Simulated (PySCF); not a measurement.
Trends in electronic spectra. The calculation used TDDFT PBE0/def2-SVPD, vertical, gas phase, core orbitals frozen in the response in PySCF 2.14.0, density-fitted response routines. Geometries: PBE0-D3(BJ)/def2-SVP; one conformer of each isolated species. Triplets are in the Tamm–Dancoff approximation.

**Question.** Rank by computed lowest singlet excitation energy, highest first.
A. `O[SiH2]C#C[SiH3]` (C2H6OSi2)
B. `CN[SiH2]/N=C/C(F)(F)C(F)(F)F` (C4H7F5N2Si)
C. `N(O)=O` (HNO2)
D. `NC(=O)C` (C2H5NO)
E. `C/C=N\O` (C2H5NO)
F. `[S]=[Cr](=[S])([Cl])[Cl]` (Cl2CrS2)
G. `[H]/N=C1\CC[C@H]1C(F)(F)F` (C5H6F3N)

**Answer.** E (6.04 eV), D (5.74 eV), A (5.34 eV), G (5.13 eV), B (3.93 eV), C (3.66 eV), F (1.57 eV).

```json
{"SMILES": "C/C=N\\O", "S1 (eV)": "6.04", "gap (eV)": "7.61", "f (S1)": "0.002", "HOMO (eV)": "-7.45", "α (au)": "39.8", "T1 (eV)": "4.31", "S1 mainly": "H-1→L (99%)"}
{"SMILES": "CC(N)=O", "S1 (eV)": "5.74", "gap (eV)": "7.90", "f (S1)": "0.000", "HOMO (eV)": "-7.43", "α (au)": "38.4", "T1 (eV)": "5.25", "S1 mainly": "H→L+1 (98%)"}
{"SMILES": "O[SiH2]C#C[SiH3]", "S1 (eV)": "5.34", "gap (eV)": "7.13", "f (S1)": "0.000", "HOMO (eV)": "-8.20", "α (au)": "84.0", "T1 (eV)": "4.42", "S1 mainly": "H→L (87%)"}
{"SMILES": "[H]/N=C1\\CC[C@H]1C(F)(F)F", "S1 (eV)": "5.13", "gap (eV)": "7.04", "f (S1)": "0.002", "HOMO (eV)": "-7.86", "α (au)": "66.5", "T1 (eV)": "4.35", "S1 mainly": "H→L (98%)"}
{"SMILES": "CN[SiH2]/N=C/C(F)(F)C(F)(F)F", "S1 (eV)": "3.93", "gap (eV)": "5.53", "f (S1)": "0.000", "HOMO (eV)": "-7.28", "α (au)": "96.3", "T1 (eV)": "3.31", "S1 mainly": "H-1→L (59%)"}
{"SMILES": "O=NO", "S1 (eV)": "3.66", "gap (eV)": "6.16", "f (S1)": "0.001", "HOMO (eV)": "-8.54", "α (au)": "19.6", "T1 (eV)": "2.51", "S1 mainly": "H→L (100%)"}
{"SMILES": "[S]=[Cr](=[S])([Cl])[Cl]", "S1 (eV)": "1.57", "gap (eV)": "3.04", "f (S1)": "0.001", "HOMO (eV)": "-7.89", "α (au)": "106.6", "T1 (eV)": "1.17", "S1 mainly": "H→L+1 (97%)"}
```

H and L stand for HOMO and LUMO.

- `C/C=N\O`: Löwdin shares by element: HOMO oxygen 36%, carbon 30%, nitrogen 26%; LUMO carbon 42%, nitrogen 38%, oxygen 8%.
- `CC(N)=O`: S1 has the pattern of n→π* at C=O.
- `O[SiH2]C#C[SiH3]`: Löwdin shares by element: HOMO carbon 69%, silicon 15% (atoms not listed hold the other 17%); LUMO carbon 49%, silicon 27% (atoms not listed hold the other 24%).
- `[H]/N=C1\CC[C@H]1C(F)(F)F`: Löwdin shares by element: HOMO nitrogen 54%, carbon 25% or more, hydrogen 8% or more; LUMO carbon 46% or more, nitrogen 30% (atoms not listed hold the other 24%).
- `CN[SiH2]/N=C/C(F)(F)C(F)(F)F`: Löwdin shares by element: HOMO nitrogen 61%, carbon 11% or more, silicon 8% (atoms not listed hold the other 20%); LUMO carbon 41% or more, nitrogen 34% or more, silicon 6% (atoms not listed hold the other 19%).
- `O=NO`: Löwdin shares by element: HOMO oxygen 66%, nitrogen 31%; LUMO nitrogen 50%, oxygen 49%.
- `[S]=[Cr](=[S])([Cl])[Cl]`: for S1 the Löwdin share of chromium is at most 3% in HOMO and 50% in LUMO+1 (ligand-to-metal charge transfer by this measure).

Run times: 7 timed runs behind this (TDDFT PBE0/def2-SVPD; inputs of 4 to 19 atoms) needed 5.8 s to 2.1 min of wall time each (median 25 s), on 1 to 2 threads of AMD EPYC 7B13 or Arm Neoverse V1 (where recorded). Some hosts were shared, so the times are rough.
